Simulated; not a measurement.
Input file for the program: R-B3LYP/def2-TZVPPD on C2H2 (SMILES C#C). Files ending in .json are basis or fitting sets from the Basis Set Exchange.

Input:
```yaml
crystal:
  periodic: [false, false, false]
  atoms:
    - {symbol: C, position_ang: [-0.36684336, -0.09415075, 0.76662074]}
    - {symbol: C, position_ang: [-0.26250146, -1.05475692, 0.05944209]}
    - {symbol: H, position_ang: [-0.44791120, 0.75045712, 1.40921915]}
    - {symbol: H, position_ang: [-0.17604532, -1.90233454, -0.57582001]}
basis:
  gaussian:
    orbitals: def2-TZVPPD.json
hamiltonian:
  xc: {name: B3LYP}
scf: {lower_state_search: off}
```

Question: Give the final energy of this run.

Answer: -77.3657 hartree.
